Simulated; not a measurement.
`C#CCCS` + CH₃SH → `SCCCS` + `C#C`  (formal exchange of groups at a C–C bond)

Calculated with an electronic-structure code (gas phase, PBE0-D4/def2-TZVP geometries, no zero-point term in ΔE). CBS: MP2 limit from def2 TZ/QZ plus the TZ coupled-cluster correction, frozen cores. This one scheme is used for every species. DFT in def2-TZVPP. B3LYP here is the variant with VWN-RPA as its local correlation; programs differ in this. One conformer a species, not always the lowest.

Task: Is it downhill or uphill in electronic energy at CCSD(T)/CBS, and by how much? (Best estimate.)

Result: The calculation gave: Uphill: ΔE = +3.9 kcal/mol.

Task: What do these levels give: PBE-D4, r2SCAN-D4, r2SCAN, B3LYP, r2SCAN0, BHLYP, RPA@PBE/def2-TZVPP, CCSD(T)/def2-SVP, CCSD(T)/def2-TZVPP, MP2/def2-QZVPP, HF/CBS(def2), MP2/CBS(def2)? (An estimate is asked.)

Result: Computed: PBE-D4 6.2, r2SCAN-D4 5.9, r2SCAN 6.1, B3LYP 6.6, r2SCAN0 6.1, BHLYP 6.2, RPA@PBE/def2-TZVPP 3.5, CCSD(T)/def2-SVP 3.3, CCSD(T)/def2-TZVPP 4.0, MP2/def2-QZVPP 4.6, HF/CBS(def2) 6.2, MP2/CBS(def2) 4.5 kcal/mol.

Largest T1 diagnostic among the species: 0.013.

The D4 term adds −0.8 kcal/mol with B3LYP and −0.5 kcal/mol with PBE0; it sums over pairs of atoms, weighted by their polarisabilities, and B3LYP, whose exchange is more repulsive, gets the larger term. In def2-TZVPP, CCSD(T) changes the Hartree–Fock value by −2.1 kcal/mol (the triples alone add −0.2 kcal/mol) and MP2 changes it by −1.5 kcal/mol.

Wall times of runs on species here (4 to 13 atoms): PBE-D4/def2-TZVPP single point (4 runs), 0.4 to 2.3 s each; CCSD(T)/def2-SVP single point (4 runs), 0.2 to 4.2 s each; CCSD(T)/def2-QZVPP single point (2 runs), 10 to 14 s each; PBE0-D4/def2-TZVP vibrational analysis (4 runs), 6 s to 2.4 min each. They ran on 2 to 4 threads of Intel Xeon 6975P-C (where recorded). Some hosts were shared, and the program was a development build.
